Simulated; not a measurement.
The input, for the program:

```yaml
crystal:
  periodic: [false, false, false]
  atoms:
    - {symbol: Ga, position_ang: [0.000000, 0.098964, 0.771595]}
    - {symbol: P, position_ang: [0.000000, 0.376024, -1.409922]}
    - {symbol: O, position_ang: [0.000000, -1.121443, -0.768476]}
    - {symbol: H, position_ang: [0.000000, -0.599735, 2.150715]}
basis:
  gaussian: {orbitals: cc-pVDZ}
magnetization: {spin_polarized: false, initial_magnetization: 1}
correlation: {method: ccsd_t, electrons: outside_noble_gas}
output: {forces: true}
```

```sh
$ dft run in.yaml --threads 1 --pin off --events-out ev --progress --plain --max-ram 2393MiB
```

Log:

```
685 factors; integrals over basis functions are off by at most 7.9e-4 eV
mean field evaluation 1: about -63653.7510 eV, gradient 3.7e1 eV
mean field evaluation 2: about -63653.7622 eV, gradient 3.7e1 eV
mean field evaluation 4: about -63656.9555 eV, gradient 3.6e0 eV
mean field evaluation 8: about -63657.0204 eV, gradient 2.6e-1 eV
mean field evaluation 16: about -63656.9410 eV, gradient 3.6e0 eV
mean field evaluation 32: about -63654.6397 eV, gradient 1.4e-2 eV
mean field evaluation 64: about -63653.8436 eV, gradient 3.8e0 eV
mean field evaluation 96: about -63654.8742 eV, gradient 1.5e-2 eV
mean field -63657.02180705 eV, -2339.3524031298 hartree, gradient 4.4e-6 eV, S^2 0.750000; 2 other end points of the search recorded, 0 dependent functions left out
mean field evaluation 128: about -63655.1757 eV, gradient 1.1e-1 eV
determinant -63657.02180705 eV, -2339.3524031298 hartree, with singles and doubles -63667.18519680 eV, -2339.7259008143 hartree
determinant -63654.87418048 eV, -2339.2734793092 hartree, with singles and doubles -63665.06409704 eV, -2339.6479518360 hartree
determinant -63654.63968836 eV, -2339.2648618830 hartree, with singles and doubles -63664.98172877 eV, -2339.6449248578 hartree
20 core orbitals not correlated, not the lowest: weight in the atoms' cores, before any rotation towards them, 0.732 or more for the frozen orbitals, at most 0.294 for the correlated occupied ones
reference -63657.02180705 eV, -2339.3524031298 hartree; 8, 7 occupied and 36, 37 virtual orbitals, 685 factors
second order -9.51551014 eV of doubles, -0.08844535 eV of singles
cycle   1  -10.16459148 eV  change   -1.2e-3 eV  update   3.3e-3
cycle   2  -10.16413605 eV  change    4.6e-4 eV  update   2.1e-3
cycle   3  -10.16463083 eV  change   -4.9e-4 eV  update   1.8e-3
cycle   4  -10.16513250 eV  change   -5.0e-4 eV  update   5.6e-4
cycle   5  -10.16627703 eV  change   -1.1e-3 eV  update   3.3e-4
cycle   6  -10.16621710 eV  change    6.0e-5 eV  update   1.3e-4
cycle   7  -10.16621687 eV  change    2.3e-7 eV  update   6.7e-5
cycle   8  -10.16614209 eV  change    7.5e-5 eV  update   2.3e-5
cycle   9  -10.16611765 eV  change    2.4e-5 eV  update   9.3e-6
cycle  10  -10.16613142 eV  change   -1.4e-5 eV  update   5.1e-6
cycle  11  -10.16613331 eV  change   -1.9e-6 eV  update   3.0e-6
cycle  12  -10.16613165 eV  change    1.7e-6 eV  update   1.5e-6
cycle  13  -10.16613197 eV  change   -3.2e-7 eV  update   6.3e-7
perturbative correction -0.40288570 eV, -0.0148057765 hartree
the calculation of the forces begins
Total energy: -63667.59082472 eV, -2339.7408073653 hartree
Atom 0 at     0.000000     0.098964     0.771595 Å, force    -0.000000     0.219956     0.945447 eV/Å
Atom 1 at     0.000000     0.376024    -1.409922 Å, force    -0.000000     1.924022    -1.746605 eV/Å
Atom 2 at     0.000000    -1.121443    -0.768476 Å, force     0.000000    -1.998183     0.531578 eV/Å
Atom 3 at     0.000000    -0.599735     2.150715 Å, force     0.000000    -0.145795     0.269580 eV/Å
Dipole moment:     0.000000     0.264156     0.349335 e Å
```

Forces (eV/Å):
```
Ga   0.000  0.220  0.945
P    0.000  1.924 -1.747
O    0.000 -1.998  0.532
H    0.000 -0.146  0.270
```

Ran on 1 thread of Arm Neoverse V1, shared host: 17 s wall, 0.22 GiB peak host memory.
